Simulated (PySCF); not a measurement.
**One shape, several levels: quartet CF**

Aim: a comparison of 3 runs (UHF/STO-3G, UB2PLYP/cc-pVTZ, UM06-2X/cc-pVTZ) of quartet CF. The job is set up through a Python script.

The calculation is run with PySCF 2.14.0.

4 further runs of the same task are left out: 4 set aside as unsound or not needed. Runs told in other sessions of the task aren't counted.

### Step 1. The system as given

CF has 2 atoms, charge 0, and is taken as a quartet. As SMILES of the parent species, `[C]F`. The coordinates come from a GFN2-xTB relaxation. That shape belongs to the parent species and isn't relaxed for this state.

Bond lengths: C1–F2 1.274 Å.

### Step 2. A single-point energy at UHF/STO-3G (run 1)

The input, geometry.xyz:

```xyz
2

C      0.000000     0.000000     0.000000
F      0.000000     0.000000     1.274400
```

The input, calc.py:

```python
from pyscf import gto

mol = gto.M(
    atom='geometry.xyz',
    verbose=3,
    charge=0,
    max_memory=1860,
    basis='sto-3g',
    spin=3,
)

mf = mol.UHF()
mf.conv_tol = 1e-10
mf.kernel()
if not mf.converged:
    mf = mf.newton().run(mf.mo_coeff, mf.mo_occ)

etot = mf.e_tot
print(f'total energy: {etot:.8f} hartree')
```

Started as:

```console
$ OMP_NUM_THREADS=1 python calc.py
```

Output:

```text
WARN: HOMO 0.0998511385856392 >= LUMO -0.365787384941686

converged SCF energy = -135.228219490824  <S^2> = 3.7514793  2S+1 = 4.0007396
total energy: -135.22821949 hartree
```

Wall time 0.79 s (1 thread of Arm Neoverse V1, shared host); peak memory 0.11 GiB.

### Step 3. The energy at UB2PLYP/cc-pVTZ (run 2)

The input, run.py:

```python
from pyscf import gto, dft, mp

mol = gto.Mole()
mol.atom = '''
C      0.000000     0.000000     0.000000
F      0.000000     0.000000     2.408267
'''
mol.verbose = 3
mol.spin = 3
mol.charge = 0
mol.basis = 'cc-pvtz'
mol.unit = 'bohr'
mol.max_memory = 1860
mol.build()

myscf = dft.UKS(mol, xc='0.53*HF + 0.47*B88, 0.73*LYP')
myscf.grids.level = 5
myscf.conv_tol = 1e-10
myscf.kernel()
if not myscf.converged:
    myscf = myscf.newton().run(myscf.mo_coeff, myscf.mo_occ)

pt = mp.MP2(myscf, frozen=2).run()
etot = myscf.e_tot + 0.27 * pt.e_corr
print('PT2 part  %.8f' % (0.27 * pt.e_corr))
print(f'total energy: {etot:.8f} hartree')
```

Started as:

```console
$ OMP_NUM_THREADS=1 python run.py
```

Output:

```text
WARN: HOMO -0.0633803413287369 >= LUMO -0.396832975652769

converged SCF energy = -137.512187384374  <S^2> = 3.7541849  2S+1 = 4.0020919
E(UMP2) = -137.887612586449  E_corr = -0.375425202074987
E(SCS-UMP2) = -137.864999883271  E_corr = -0.352812498896735
PT2 part  -0.10136480
total energy: -137.61355219 hartree
```

It took 6.3 s on 1 thread of Arm Neoverse V1, shared host; peak memory 0.29 GiB.

### Step 4. A single-point energy at UM06-2X/cc-pVTZ (run 3)

The input, job.py:

```python
from pyscf import gto, dft

mol = gto.M(
    atom='''
C      0.000000     0.000000     0.000000
F      0.000000     0.000000     2.408267
''',
    max_memory=1860,
    verbose=3,
    basis='cc-pvtz',
    spin=3,
    unit='bohr',
)

ks = dft.UKS(mol, xc='m06-2x')
ks.conv_tol = 1e-10
ks.grids.level = 5
ks.kernel()
if not ks.converged:
    ks = ks.newton().run(ks.mo_coeff, ks.mo_occ)

e_tot = ks.e_tot
print('Final energy', e_tot)
```

Started as:

```console
$ OMP_NUM_THREADS=1 python job.py
```

Output:

```text
WARN: HOMO -0.0742622927765324 >= LUMO -0.397296112006687

WARN: HOMO -0.297562904935728 >= LUMO -0.323523735922228

WARN: HOMO -0.299387062070953 >= LUMO -0.311743197645574

WARN: HOMO -0.300094470189021 >= LUMO -0.347518124390984

WARN: HOMO -0.300085828662331 >= LUMO -0.3419391987042

WARN: HOMO -0.300041514644928 >= LUMO -0.343241006597511

WARN: HOMO -0.300068398428188 >= LUMO -0.343745409499109

WARN: HOMO -0.300066712211364 >= LUMO -0.343747057510511

WARN: HOMO -0.300066786859374 >= LUMO -0.343760786230252

WARN: HOMO -0.300066666035914 >= LUMO -0.343753497691271

converged SCF energy = -137.653998206407  <S^2> = 3.755058  2S+1 = 4.0025282
Final energy -137.65399820640744
```

Wall time 13 s (1 thread of Arm Neoverse V1, shared host); peak memory 0.32 GiB.

### Step 5. Overview of the runs

| run | level | frozen core orbitals | integration grid | energy (Eh) | dipole moment (D) | HOMO energy (eV) | LUMO energy (eV) | wall time |
| --- | --- | --- | --- | --- | --- | --- | --- | --- |
| 1 | UHF/STO-3G | – | – | -135.228219 | 0.88 | -8.20 | 4.98 | 0.79 s |
| 2 | UB2PLYP/cc-pVTZ | 2 | 5 | -137.613552 | 0.68 | -8.43 | -3.90 | 6.3 s |
| 3 | UM06-2X/cc-pVTZ | – | 5 | -137.653998 | 0.53 | -8.17 | – | 13 s |

### Step 6. Summary of results

```
                                 quantity          value
                      run 3: total energy  -137.65400 Eh
                     run 3: dipole moment         0.53 D
run 3: HOMO energy (highest over α and β)       -8.17 eV
                              run 3: ⟨S²⟩          3.755
```

**Reading.** The dipole moment (its size) runs from 0.53 D (UM06-2X/cc-pVTZ) to 0.88 D (UHF/STO-3G). The two ends differ in method and basis. Totals of different functionals can't be ranked against each other. In run 1 the basis is minimal, so the values are rough. All runs together took 20 s, the longest 13 s.
